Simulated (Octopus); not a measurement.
# C2H3FO (acetyl fluoride) at PBE (scalar, in the pseudopotentials, sg15 potentials, pseudopotentials sg15, grid spacing 0.15 angstrom), part 2 of 2

Octopus 16.4.

## 3. The triplet at the same level

File geometry.xyz:

```xyz
7

C      0.485310     0.015049     0.443641
C     -0.694890    -0.034351    -0.460579
O     -1.835410    -0.165691    -0.191769
F     -0.310690     0.097629    -1.749399
H      0.165320    -0.091901     1.476661
H      1.180650    -0.783141     0.176831
H      1.009710     0.962409     0.304611
```

Run with:

```bash
$ OMP_NUM_THREADS=1 octopus > gs.log
```

What it wrote:

```text
Version                : 16.4
************************** Calculation Mode **************************
Input: [CalculationMode = gs]
Input: [SpinComponents = polarized]
******************************* Space ********************************
Octopus will run in 3 dimension(s).
Octopus will treat the system as periodic in 0 dimension(s).
Input: [AllElectronType = no]
Input: [PseudopotentialSet = sg15]
Reading Coordinates from geometry.xyz
****************************** Species *******************************
  Species 'C'
    type             : pseudopotential
    file format      : UPF2
    valence charge   : 4.0
    atomic number    :   6
    form on file     : kleinman-bylander
    lmax             : 1
    llocal           : -1
    projectors per l : 2
    total projectors : 4
    application form : kleinman-bylander
    orbitals         :  0
    bound orbitals   :  0
  Species 'O'
    type             : pseudopotential
    file format      : UPF2
    valence charge   : 6.0
    atomic number    :   8
    form on file     : kleinman-bylander
    lmax             : 1
    llocal           : -1
    projectors per l : 2
    total projectors : 4
    application form : kleinman-bylander
    orbitals         :  0
    bound orbitals   :  0
  Species 'F'
    type             : pseudopotential
    file format      : UPF2
    valence charge   : 7.0
    atomic number    :   9
    form on file     : kleinman-bylander
    lmax             : 1
    llocal           : -1
    projectors per l : 2
    total projectors : 4
    application form : kleinman-bylander
    orbitals         :  0
    bound orbitals   :  0
  Species 'H'
    type             : pseudopotential
    file format      : UPF2
    valence charge   : 1.0
    atomic number    :   1
    form on file     : kleinman-bylander
    lmax             : 0
    llocal           : -1
    projectors per l : 2
    total projectors : 2
    application form : kleinman-bylander
    orbitals         :  0
    bound orbitals   :  0
***************************** Symmetries *****************************
Symmetry elements : (sigma)
Symmetry group    : Cs
Input: [CurvMethod = curv_affine]
Input: [DerivativesStencil = stencil_star]
Input: [SymmetrizeDensity = no]
******************************* States *******************************
Total electronic charge  =       24.000
Number of states         =       13
States block-size        =        4
************************** Parallelization ***************************
Info: Octopus will run in *serial*
******************************** Grid ********************************
Simulation Box:
  Type = minimum
  Radius  [A] =   5.000
Main mesh:
  Spacing [A] = ( 0.150, 0.150, 0.150)    volume/point [A^3] =      0.00337
  # inner mesh =     289262
  # total mesh =     369174
  Grid Cutoff [eV] =  1671.245006    Grid Cutoff [Ry] =   122.834253
Input: [StatesPack = yes]
Input: [StatesOrthogonalization = cholesky_serial]
**************************** Theory Level ****************************
Input: [TheoryLevel = kohn_sham]
Exchange-correlation:
  Exchange
    Perdew, Burke & Ernzerhof (GGA)
  Correlation
    Perdew, Burke & Ernzerhof (GGA)
****************************** Hartree *******************************
Input: [DressedOrbitals = no]
The chosen Poisson solver is 'interpolating scaling functions'
Input: [FilterPotentials = filter_TS]
Info: Pseudopotential for C
  Radii for localized parts:
    local part     =  1.2 A
    non-local part =  1.1 A
    orbitals       =  0.0 A
Info: Pseudopotential for O
  Radii for localized parts:
    local part     =  1.2 A
    non-local part =  1.0 A
    orbitals       =  0.0 A
Info: Pseudopotential for F
  Radii for localized parts:
    local part     =  1.2 A
    non-local part =  1.1 A
    orbitals       =  0.0 A
Info: Pseudopotential for H
  Radii for localized parts:
    local part     =  1.0 A
    non-local part =  0.9 A
    orbitals       =  0.0 A
Input: [RelativisticCorrection = non_relativistic]
Input: [DFTULevel = dft_u_none]
Input: [MagneticConstrain = 0]
****************** Approximate memory requirements *******************
Mesh
  global  :       2.8 MiB
  local   :      11.3 MiB
  total   :      14.1 MiB
States
  real    :      73.2 MiB (par_kpoints + par_states + par_domains)
  complex :     146.5 MiB (par_kpoints + par_states + par_domains)
Info: Generating external potential
      done.
Input: [InteractionTiming = timing_exact]
Info: Octopus initialization completed.
Info: Starting calculation mode.
Info: Allocating ground state wave-functions
      Block       1 contains       4 states:       1 -       4
      Block       2 contains       4 states:       5 -       8
      Block       3 contains       4 states:       9 -      12
      Block       4 contains       1 states:      13 -      13
Info: Ground-state allocation done.
Info: Could not find 'restart/gs' directory for restart.
Info: No restart information will be read.
** Warning:
**   Unable to read wavefunctions.
**   Starting from scratch!
**************************** Eigensolver *****************************
Input: [Eigensolver = cg]
Input: [Preconditioner = pre_filter]
Input: [PreconditionerFilterFactor = 0.5000]
Input: [SubspaceDiagonalization = standard]
Input: [MixField = potential] (what to mix during SCF cycles)
Input: [MixingScheme = broyden]
Info: Mixing uses    4 steps and restarts after   20 steps.
Input: [LCAOStart = lcao_states]
Input: [LCAOScaleFactor = 1.000]
Input: [LCAOMaximumOrbitalRadius = 10.58 A]
** Warning:
**   The are no atomic orbitals available, cannot do LCAO.
Input: [GuessMagnetDensity = ferromagnetic]
Info: Unnormalized total charge =     24.343357
Info: Renormalized total charge =     24.000000
Total Magnetic Moment:
 mz =   0.000000
Local Magnetic Moments (sphere radius [A] =   0.543):
 Ion                    mz
   1         C       0.000000
   2         C       0.000000
   3         O       0.000000
   4         F       0.000000
   5         H       0.000000
   6         H       0.000000
   7         H       0.000000
Info: Setting up Hamiltonian.
Orthogonalizing wavefunctions.
Info: Ground-state restart information will be written to 'restart/gs'.
Info: SCF using real wavefunctions.
Info: Starting SCF iteration.
*********************** SCF CYCLE ITER #    1 ************************
 etot  =  3.22747948E+03 abs_ev   =  2.97E+04 rel_ev   =  1.33E+01
 ediff =        1.19E+02 abs_dens =  4.30E+01 rel_dens =  1.79E+00
Converged eigenvectors: 0
#  State  Spin  Eigenvalue [eV]  Occupation    Error
      1    up        6.755422    1.000000   ( 2.7E+00)
      1    dn        6.835272    1.000000   ( 2.7E+00)
      2    up       90.869924    1.000000   ( 4.9E+00)
      2    dn       94.166232    1.000000   ( 4.8E+00)
      3    up       97.303905    1.000000   ( 5.2E+00)
      4    up       97.983613    1.000000   ( 5.2E+00)
      3    dn       98.101618    1.000000   ( 5.2E+00)
      4    dn       98.603427    1.000000   ( 5.2E+00)
  [output of 5 eigenvalues skipped: maximum error = 5.2E+00]
      8    up      102.169021    1.000000   ( 5.2E+00)
      7    dn      102.174993    1.000000   ( 5.2E+00)
      8    dn      102.668099    1.000000   ( 5.2E+00)
      9    up      102.691542    1.000000   ( 5.3E+00)
      9    dn      103.553956    1.000000   ( 5.2E+00)
     10    dn      104.116283    1.000000   ( 5.2E+00)
     10    up      104.181370    1.000000   ( 5.2E+00)
     11    dn      104.957271    1.000000   ( 5.2E+00)
     11    up      105.305479    1.000000   ( 5.2E+00)
     12    dn      105.564660    0.000000   ( 5.2E+00)
     12    up      105.917293    1.000000   ( 5.2E+00)
     13    dn      106.202721    0.000000   ( 5.2E+00)
     13    up      107.260365    1.000000   ( 5.2E+00)
                                                                     ^
Total Magnetic Moment:
 mz =   2.000000
Local Magnetic Moments (sphere radius [A] =   0.543):
 Ion                    mz
   1         C       0.002210
   2         C       0.003661
   3         O       0.003639
   4         F       0.007746
   5         H       0.008251
   6         H       0.007005
   7         H       0.000981
*********************** SCF CYCLE ITER #    2 ************************
 etot  = -3.22982444E+03 abs_ev   =  3.77E+03 rel_ev   =  2.46E+00
 ediff =        2.37E+02 abs_dens =  4.48E+01 rel_dens =  1.87E+00
Converged eigenvectors: 0
#  State  Spin  Eigenvalue [eV]  Occupation    Error
      1    up      -92.709786    1.000000   ( 6.3E-01)
      1    dn      -92.432404    1.000000   ( 4.0E-01)
      2    dn      -84.141756    1.000000   ( 9.0E-01)
      2    up      -81.637304    1.000000   ( 9.6E-01)
      3    up      -71.934122    1.000000   ( 7.9E-01)
      3    dn      -70.338767    1.000000   ( 8.7E-01)
      4    up      -69.005448    1.000000   ( 8.5E-01)
      4    dn      -68.193458    1.000000   ( 8.9E-01)
  [output of 6 eigenvalues skipped: maximum error = 1.0E+00]
      8    dn      -59.227959    1.000000   ( 8.8E-01)
      8    up      -59.000824    1.000000   ( 8.7E-01)
      9    dn      -57.371071    1.000000   ( 9.3E-01)
      9    up      -54.658523    1.000000   ( 9.8E-01)
     10    dn      -50.434414    1.000000   ( 9.4E-01)
     10    up      -49.288192    1.000000   ( 9.6E-01)
     11    dn      -49.136541    1.000000   ( 9.8E-01)
     11    up      -46.949668    1.000000   ( 9.5E-01)
     12    up      -45.639793    1.000000   ( 9.9E-01)
     12    dn      -44.773833    0.000000   ( 9.6E-01)
     13    up      -43.920742    1.000000   ( 9.7E-01)
     13    dn      -43.521464    0.000000   ( 8.9E-01)
                                                                    ^
Total Magnetic Moment:
 mz =   2.000000
Local Magnetic Moments (sphere radius [A] =   0.543):
 Ion                    mz
   1         C       0.433600
   2         C       0.134351
   3         O      -0.085850
   4         F       0.069642
   5         H       0.134072
   6         H       0.140569
   7         H       0.160705
[eigenvalue tables of the cycles between left out]
*********************** SCF CYCLE ITER #    3 ************************
 etot  = -2.64611472E+03 abs_ev   =  3.42E+02 rel_ev   =  2.89E-01
 ediff =        2.15E+01 abs_dens =  6.17E+00 rel_dens =  2.57E-01
*********************** SCF CYCLE ITER #    4 ************************
 etot  = -2.36566718E+03 abs_ev   =  1.93E+02 rel_ev   =  1.94E-01
 ediff =        1.03E+01 abs_dens =  2.04E+00 rel_dens =  8.48E-02
*********************** SCF CYCLE ITER #    5 ************************
 etot  = -2.12198774E+03 abs_ev   =  1.53E+02 rel_ev   =  1.82E-01
 ediff =        8.96E+00 abs_dens =  2.18E+00 rel_dens =  9.07E-02
*********************** SCF CYCLE ITER #    6 ************************
 etot  = -2.09309254E+03 abs_ev   =  2.27E+01 rel_ev   =  2.77E-02
 ediff =        1.06E+00 abs_dens =  5.00E-01 rel_dens =  2.08E-02
*********************** SCF CYCLE ITER #    7 ************************
 etot  = -1.47798434E+03 abs_ev   =  4.58E+02 rel_ev   =  1.28E+00
 ediff =        2.26E+01 abs_dens =  4.42E+00 rel_dens =  1.84E-01
*********************** SCF CYCLE ITER #    8 ************************
 etot  = -1.39988894E+03 abs_ev   =  1.57E+01 rel_ev   =  4.56E-02
 ediff =        2.87E+00 abs_dens =  1.45E+00 rel_dens =  6.05E-02
*********************** SCF CYCLE ITER #    9 ************************
 etot  = -1.44537479E+03 abs_ev   =  2.65E+01 rel_ev   =  7.16E-02
 ediff =        1.67E+00 abs_dens =  1.19E+00 rel_dens =  4.97E-02
*********************** SCF CYCLE ITER #   10 ************************
 etot  = -1.43553946E+03 abs_ev   =  1.34E+01 rel_ev   =  3.76E-02
 ediff =        3.61E-01 abs_dens =  3.56E-01 rel_dens =  1.48E-02
*********************** SCF CYCLE ITER #   11 ************************
 etot  = -1.43478307E+03 abs_ev   =  2.13E+00 rel_ev   =  6.02E-03
 ediff =        2.78E-02 abs_dens =  8.05E-02 rel_dens =  3.36E-03
*********************** SCF CYCLE ITER #   12 ************************
 etot  = -1.43705358E+03 abs_ev   =  7.54E-01 rel_ev   =  2.13E-03
 ediff =        8.34E-02 abs_dens =  8.20E-02 rel_dens =  3.42E-03
*********************** SCF CYCLE ITER #   13 ************************
 etot  = -1.43929253E+03 abs_ev   =  3.18E-01 rel_ev   =  8.97E-04
 ediff =        8.23E-02 abs_dens =  5.35E-02 rel_dens =  2.23E-03
*********************** SCF CYCLE ITER #   14 ************************
 etot  = -1.43866367E+03 abs_ev   =  3.30E-01 rel_ev   =  9.35E-04
 ediff =        2.31E-02 abs_dens =  1.43E-02 rel_dens =  5.97E-04
*********************** SCF CYCLE ITER #   15 ************************
 etot  = -1.43811742E+03 abs_ev   =  5.33E-02 rel_ev   =  1.51E-04
 ediff =        2.01E-02 abs_dens =  1.28E-02 rel_dens =  5.33E-04
*********************** SCF CYCLE ITER #   16 ************************
 etot  = -1.43794981E+03 abs_ev   =  1.56E-03 rel_ev   =  4.41E-06
 ediff =        6.16E-03 abs_dens =  4.73E-03 rel_dens =  1.97E-04
*********************** SCF CYCLE ITER #   17 ************************
 etot  = -1.43805612E+03 abs_ev   =  8.74E-02 rel_ev   =  2.47E-04
 ediff =        3.91E-03 abs_dens =  2.38E-03 rel_dens =  9.90E-05
*********************** SCF CYCLE ITER #   18 ************************
 etot  = -1.43812270E+03 abs_ev   =  6.10E-02 rel_ev   =  1.72E-04
 ediff =        2.45E-03 abs_dens =  1.08E-03 rel_dens =  4.48E-05
*********************** SCF CYCLE ITER #   19 ************************
 etot  = -1.43810792E+03 abs_ev   =  8.99E-03 rel_ev   =  2.54E-05
 ediff =        5.43E-04 abs_dens =  6.07E-04 rel_dens =  2.53E-05
*********************** SCF CYCLE ITER #   20 ************************
 etot  = -1.43810641E+03 abs_ev   =  6.79E-04 rel_ev   =  1.92E-06
 ediff =        5.52E-05 abs_dens =  1.58E-04 rel_dens =  6.57E-06
*********************** SCF CYCLE ITER #   21 ************************
 etot  = -1.43810159E+03 abs_ev   =  4.43E-03 rel_ev   =  1.25E-05
 ediff =        1.77E-04 abs_dens =  2.24E-04 rel_dens =  9.33E-06
*********************** SCF CYCLE ITER #   22 ************************
 etot  = -1.43810073E+03 abs_ev   =  8.87E-04 rel_ev   =  2.51E-06
 ediff =        3.18E-05 abs_dens =  6.71E-05 rel_dens =  2.79E-06
*********************** SCF CYCLE ITER #   23 ************************
 etot  = -1.43810025E+03 abs_ev   =  6.12E-04 rel_ev   =  1.73E-06
 ediff =        1.73E-05 abs_dens =  2.58E-05 rel_dens =  1.07E-06
*********************** SCF CYCLE ITER #   24 ************************
 etot  = -1.43809930E+03 abs_ev   =  9.87E-04 rel_ev   =  2.79E-06
 ediff =        3.50E-05 abs_dens =  2.16E-05 rel_dens =  9.01E-07
Converged eigenvectors: 0
#  State  Spin  Eigenvalue [eV]  Occupation    Error
      1    up      -31.325966    1.000000   ( 5.0E-07)
      1    dn      -30.918127    1.000000   ( 8.5E-07)
      2    up      -28.646398    1.000000   ( 1.2E-06)
      2    dn      -27.362641    1.000000   ( 2.6E-06)
      3    up      -19.224945    1.000000   ( 2.7E-07)
      3    dn      -18.804629    1.000000   ( 3.1E-06)
      4    up      -15.307344    1.000000   ( 3.7E-07)
      4    dn      -14.703269    1.000000   ( 5.5E-07)
  [output of 6 eigenvalues skipped: maximum error = 6.8E-07]
      8    up      -10.866797    1.000000   ( 5.1E-07)
      8    dn      -10.635204    1.000000   ( 5.4E-07)
      9    up      -10.272225    1.000000   ( 2.7E-06)
      9    dn      -10.041487    1.000000   ( 7.1E-07)
     10    up       -9.928447    1.000000   ( 2.1E-06)
     11    up       -9.749463    1.000000   ( 1.0E-06)
     12    up       -9.418382    1.000000   ( 7.4E-07)
     10    dn       -9.278142    1.000000   ( 7.2E-07)
     11    dn       -9.085131    1.000000   ( 1.6E-06)
     12    dn       -7.303838    0.000000   ( 1.5E-06)
     13    up       -2.199729    1.000000   ( 1.6E-06)
     13    dn       -0.171339    0.000000   ( 1.2E-05)
                                                                 ^
Total Magnetic Moment:
 mz =   2.000000
Local Magnetic Moments (sphere radius [A] =   0.543):
 Ion                    mz
   1         C       0.023974
   2         C       0.208278
   3         O       0.516884
   4         F       0.102468
   5         H      -0.000538
   6         H       0.028015
   7         H       0.028035
*********************** SCF CYCLE ITER #   25 ************************
 etot  = -1.43809849E+03 abs_ev   =  7.44E-04 rel_ev   =  2.10E-06
 ediff =        2.99E-05 abs_dens =  1.23E-05 rel_dens =  5.13E-07
Converged eigenvectors: 0
#  State  Spin  Eigenvalue [eV]  Occupation    Error
      1    up      -31.325927    1.000000   ( 3.2E-07)
      1    dn      -30.918089    1.000000   ( 6.6E-07)
      2    up      -28.646371    1.000000   ( 1.0E-06)
      2    dn      -27.362605    1.000000   ( 2.3E-06)
      3    up      -19.224918    1.000000   ( 2.7E-07)
      3    dn      -18.804600    1.000000   ( 1.2E-06)
      4    up      -15.307308    1.000000   ( 3.7E-07)
      4    dn      -14.703233    1.000000   ( 3.6E-07)
  [output of 6 eigenvalues skipped: maximum error = 4.4E-07]
      8    up      -10.866772    1.000000   ( 3.5E-07)
      8    dn      -10.635174    1.000000   ( 1.4E-07)
      9    up      -10.272201    1.000000   ( 1.8E-06)
      9    dn      -10.041456    1.000000   ( 4.5E-07)
     10    up       -9.928416    1.000000   ( 1.4E-06)
     11    up       -9.749437    1.000000   ( 8.5E-07)
     12    up       -9.418348    1.000000   ( 6.3E-07)
     10    dn       -9.278109    1.000000   ( 4.7E-07)
     11    dn       -9.085098    1.000000   ( 1.0E-06)
     12    dn       -7.303794    0.000000   ( 1.3E-06)
     13    up       -2.199697    1.000000   ( 9.4E-07)
     13    dn       -0.171312    0.000000   ( 8.4E-06)
                                                                 ^
Total Magnetic Moment:
 mz =   2.000000
Local Magnetic Moments (sphere radius [A] =   0.543):
 Ion                    mz
   1         C       0.023973
   2         C       0.208278
   3         O       0.516886
   4         F       0.102468
   5         H      -0.000538
   6         H       0.028015
   7         H       0.028036
Info: SCF converged in   25 iterations
** Warning:
**   Some of the states are not fully converged!
Info: Number of matrix-vector products:      11847
Octopus emitted 3 warnings.
```

It took 3 min on 1 thread of Arm Neoverse V2, shared host; peak memory 0.34 GiB.

## 4. Results

The summary covers parts 1 to 2.

Level: PBE (scalar, in the pseudopotentials, sg15 potentials, pseudopotentials sg15, grid spacing 0.15 angstrom).

```
                                        quantity         value
                           singlet: total energy  -53.04767 Eh
                          singlet: dipole moment        2.89 D
                            singlet: HOMO energy      -7.35 eV
               singlet: largest force on an atom    1.194 eV/Å
                           triplet: total energy  -52.84914 Eh
                          triplet: dipole moment        1.71 D
     triplet: HOMO energy (highest over α and β)      -2.20 eV
               triplet: largest force on an atom   10.570 eV/Å
vertical energy of the triplet above the singlet      5.402 eV
```

What this shows: At this shape the triplet lies 5.40 eV (521 kJ/mol) above the singlet. The largest force (singlet) is 1.19 eV/Å: the shape isn't a stationary point for this species at this level.
